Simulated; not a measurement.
Starting geometry of a relaxation: Ozone (intended: SMILES O=[O+][O-]), bond O1-O2 stretched by 1.4 A.

```xyz
3

O      1.8872    -0.6533     0.0290
O     -0.4104     0.6383    -0.0049
O     -1.4768     0.0151    -0.0241
```
Charge 0, spin multiplicity 1.

The numbers are results of PBE/def2-TZVP, restricted, not measurements.

After 9 energy evaluations the energy has fallen by 3.90 eV and the intended bonds are there. Against the start: Newly counted as bonds: O1–O2 (2.64 → 1.27 Å). The end point (C2v): minimum.

Final geometry:
```xyz
3

O      1.0593    -0.3447     0.0163
O      0.0512     0.4328     0.0021
O     -1.1105    -0.0880    -0.0184
```

Bonds are judged by distance (1.2 times the sum of covalent radii, 1.32 for bridging hydrogen, 1.5 where pieces are held stiffly; atoms across a flat four-ring of two O, N, S or halogen bridges, and doubly bridged s-block atoms, are not joined).
